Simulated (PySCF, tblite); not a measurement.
Complex of bromine monofluoride and hydrogen sulfide

A gas-phase complex of bromine monofluoride and hydrogen sulfide; neutral, singlet. The structure comes from a short search (6 tight-binding starts) and was relaxed by PBE0-D3(BJ)/def2-TZVPD; another way of binding may lie lower. No frequency run checks that it is a minimum.

```csv
part,name,SMILES,atoms,charge,multiplicity
1,bromine monofluoride,FBr,1–2,0,1
2,hydrogen sulfide,S,3–5,0,1
```

Coordinates in Å:
```
Br1     1.009   -0.213   -0.098
F2     -0.806   -0.268   -0.023
S3      3.667   -0.140   -0.199
H4      3.810    1.120    0.244
H5      3.770    0.239   -1.484
```

Contacts between parts, classed by geometry: Br1···S3 2.662 Å (short halogen bond, 180°).

Interaction energies are complex less parts, with the parts frozen as they stand in it; counterpoise-corrected, in kcal/mol (PySCF).

Problem. How strongly do the parts interact, level by level?

Solution. 
```
                  level  interaction  superposition error removed
wB97M-D3(BJ)/def2-TZVPD        -7.68                        -0.29
 PBE0-D3(BJ)/def2-TZVPD       -12.77                        -0.28
```

Problem. What holds them together? Decompose the wB97M-D3(BJ)/def2-TZVPD energy: frozen parts, their antisymmetrised product, then relaxation.

Solution. electrostatic -30.1, Pauli repulsion +48.1, orbital relaxation -24.8, dispersion correction -1.2 kcal/mol, which sum to the value before the counterpoise correction; the Pauli term holds the exchange-correlation of the frozen density too. Of the attraction, 54 % is electrostatic, 44 % is orbital relaxation, 2 % is dispersion correction.

The parts were also relaxed and run alone, at the levels used for the complex: shieldings by PBE0/pcSseg-2; core levels by delta-SCF with SCAN, pcX-2 on the ionised atom and pcseg-1 elsewhere, spin-free X2C (2p3/2 is the spin-free 2p value less a third of a first-order spin-orbit splitting).

Problem. What does binding change?

Solution. 
```
                property    alone  in the complex   change
         F2–Br1 bond (Å)    1.753           1.817   +0.064
  shielding of Br1 (ppm)  -1035.9           574.9  +1610.8
   shielding of S3 (ppm)    712.6           654.6    -58.0
   shielding of F2 (ppm)    815.7           444.4   -371.3
   F2 1s core level (eV)   693.46          690.15    -3.31
S3 2p3/2 core level (eV)   170.37          171.50    +1.12
```

Shieldings and excitations lack spin-orbit coupling, which matters at and next to atoms heavier than Zn.

The 4 runs behind this took 67 s in all, one thread each of Intel Xeon Platinum 8488C on a shared host, launched as `OMP_NUM_THREADS=1 python cluster_run.py task.json out`.
